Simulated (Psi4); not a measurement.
**C3O2 (carbon suboxide): SVWN5/6-311+G(d,p)**

Aim: the vertical singlet–triplet gap of C3O2 (carbon suboxide) at SVWN5/6-311+G**, from 2 runs. 

Program for the calculation: Psi4 1.11.

2 further runs of the same task are left out: 2 set aside as unsound or not needed.

## 1. The system as given

C3O2: 5 atoms, total charge 0, spin state singlet. As SMILES, `O=C=C=C=O`. The coordinates come from a PBE0-D4/def2-TZVP relaxation.

Bond lengths: O1–C2 1.155 Å, C2–C3 1.272 Å, C3–C4 1.272 Å, C4–O5 1.155 Å. Angles: O1–C2–C3 180.0°, C2–C3–C4 179.9°, C3–C4–O5 180.0°.

## 2. A single-point energy at SVWN5/6-311+G(d,p)

File calc.in:

```
memory 1.6 GB

molecule {
  0 1
  O      0.309400    -2.066800     1.252900
  C      0.166300    -1.090000     0.652600
  C      0.008600    -0.014800    -0.008100
  C     -0.146600     1.060500    -0.669200
  O     -0.287900     2.037500    -1.269700
  symmetry c1
  no_reorient
  no_com
}

set basis 6-311+G**
set puream true
set e_convergence 1e-09
set d_convergence 1e-08
set scf_type pk
set dft_radial_points 99
set dft_spherical_points 590

energy_value, wavefunction = energy('scf', dft_functional={"name": "SVWN5", "x_functionals": {"LDA_X": {}}, "c_functionals": {"LDA_C_VWN": {}}}, return_wfn=True)
oeprop(wavefunction, 'DIPOLE', 'WIBERG_LOWDIN_INDICES', 'QUADRUPOLE', title='SCF')
```

Started as:

```bash
$ psi4 calc.in calc.out -n 1
```

calc.out (excerpt; [...] marks lines left out):

```text
[...]
  Running in c1 symmetry.
[...]
  Nuclear repulsion =  123.055122810583683
[...]
  Multiplicity = 1
[...]
  Nalpha       = 17
  Nbeta        = 17
[...]
    Number of basis functions: 110
[...]
   @RKS iter   1:  -262.37312843110624   -1.54853e-01   7.99404e-03 ADIIS/DIIS
[...]
   @RKS iter  12:  -262.72414586825226   -3.06954e-12   7.86313e-10 DIIS
[...]
    Orbital Energies [Eh]
    ---------------------
    Doubly Occupied:
       1A    -18.689117     2A    -18.689102     3A     -9.927103
       4A     -9.927079     5A     -9.824484     6A     -1.056562
       7A     -1.055991     8A     -0.757988     9A     -0.649979
      10A     -0.484490    11A     -0.479351    12A     -0.454236
      13A     -0.454236    14A     -0.430836    15A     -0.430836
      16A     -0.276157    17A     -0.276157
[...]
  @RKS Final Energy:  -262.72414586825226
   => Energetics <=
    Nuclear Repulsion Energy =            123.0551228105836827
    One-Electron Energy =                -602.5392698410244066
    Two-Electron Energy =                 247.9512397736205571
    DFT Exchange-Correlation Energy =     -31.1912386114320732
    Empirical Dispersion Energy =           0.0000000000000000
    VV10 Nonlocal Energy =                  0.0000000000000000
    Total Energy =                       -262.7241458682522648
[...]
 Multipole Moments:
 ------------------------------------------------------------------------------------
     Multipole            Electronic (a.u.)      Nuclear  (a.u.)        Total (a.u.)
 ------------------------------------------------------------------------------------
 L = 1.  Multiply by 2.5417464519 to convert [e a0] to [Debye]
 Dipole X            :         -0.6457842            0.6459084            0.0001242
 Dipole Y            :          0.9450249           -0.9452410           -0.0002161
 Dipole Z            :          0.5340859           -0.5340366            0.0000493
 Magnitude           :                                                    0.0002541
 L = 2.  Multiply by 1.3450342976 to convert [e a0^2] to [Debye ang]
 Quadrupole XX       :        -25.6092214            6.1573922          -19.4518292
 Quadrupole XY       :         42.8155071          -42.2446072            0.5709000
[...]
```

Run time: 11 s. Hardware: 1 thread of Intel Xeon Platinum 8488C (Sapphire Rapids), shared host; peak memory 0.53 GiB.

## 3. The triplet

File c3o2.dat:

```
memory 1600 MB

molecule mol {
  0 3
  O      0.309400    -2.066800     1.252900
  C      0.166300    -1.090000     0.652600
  C      0.008600    -0.014800    -0.008100
  C     -0.146600     1.060500    -0.669200
  O     -0.287900     2.037500    -1.269700
  symmetry c1
}

set globals {
  basis 6-311+G**
  reference uks
  puream true
  e_convergence 1e-09
  d_convergence 1e-08
  scf_type pk
  dft_radial_points 99
  dft_spherical_points 590
  maxiter 200
}

result, w = energy('scf', dft_functional={"name": "SVWN5", "x_functionals": {"LDA_X": {}}, "c_functionals": {"LDA_C_VWN": {}}}, return_wfn=True)
oeprop(w, 'WIBERG_LOWDIN_INDICES', 'DIPOLE', 'MAYER_INDICES')
```

Started as:

```bash
$ psi4 c3o2.dat c3o2.out -n 1
```

c3o2.out (excerpt; [...] marks lines left out):

```text
[...]
  Running in c1 symmetry.
[...]
  Nuclear repulsion =  123.055122810583683
[...]
  Multiplicity = 3
[...]
  Nalpha       = 18
  Nbeta        = 16
[...]
    Number of basis functions: 110
[...]
   @UKS iter   1:  -262.26296650206353   -4.46913e-02   7.16733e-03 ADIIS/DIIS
[...]
   @UKS iter  14:  -262.56880319620058   -1.60298e-11   5.80882e-09 DIIS
[...]
   @S^2 Observed:                2.001451718E+00
[...]
    Orbital Energies [Eh]
    ---------------------
    Alpha Occupied:
       1A    -18.691056     2A    -18.691048     3A     -9.896195
       4A     -9.896189     5A     -9.878583     6A     -1.057632
       7A     -1.056977     8A     -0.783667     9A     -0.666306
      10A     -0.486960    11A     -0.482070    12A     -0.468773
      13A     -0.457349    14A     -0.440074    15A     -0.430402
      16A     -0.310112    17A     -0.292714    18A     -0.121181
    Alpha Virtual:
      19A     -0.109781    20A     -0.023628    21A      0.013416
      22A      0.034896    23A      0.037262    24A      0.056140
      25A      0.073874    26A      0.083423    27A      0.085170
[...]
  @UKS Final Energy:  -262.56880319620058
   => Energetics <=
    Nuclear Repulsion Energy =            123.0551228105836827
    One-Electron Energy =                -602.4209001739429823
    Two-Electron Energy =                 248.0182879247739720
    DFT Exchange-Correlation Energy =     -31.2213137576152171
    Empirical Dispersion Energy =           0.0000000000000000
    VV10 Nonlocal Energy =                  0.0000000000000000
    Total Energy =                       -262.5688031962005766
[...]
 Multipole Moments:
 ------------------------------------------------------------------------------------
     Multipole            Electronic (a.u.)      Nuclear  (a.u.)        Total (a.u.)
 ------------------------------------------------------------------------------------
 L = 1.  Multiply by 2.5417464519 to convert [e a0] to [Debye]
 Dipole X            :         -0.0003521            0.0000067           -0.0003454
 Dipole Y            :          0.0000437            0.0000006            0.0000443
 Dipole Z            :          0.0004108           -0.0000008            0.0004099
 Magnitude           :                                                    0.0005379
[...]
```

Wall time 17 s (1 thread of Intel Xeon Platinum 8488C (Sapphire Rapids), shared host); peak memory 0.53 GiB.

## 4. Summary of results

At SVWN5/6-311+G**:

| quantity | value |
| --- | --- |
| singlet: total energy | -262.72415 Eh |
| singlet: dipole moment | 0.00 D |
| singlet: HOMO energy | -7.51 eV |
| singlet: LUMO energy | -2.99 eV |
| singlet: HOMO–LUMO gap | 4.53 eV |
| triplet: total energy | -262.56880 Eh |
| triplet: dipole moment | 0.00 D |
| triplet: HOMO energy (highest over α and β) | -3.30 eV |
| triplet: ⟨S²⟩ | 2.001 |
| vertical energy of the triplet above the singlet | 4.227 eV |

What this shows: At this shape the triplet lies 4.23 eV (97 kcal/mol) above the singlet.
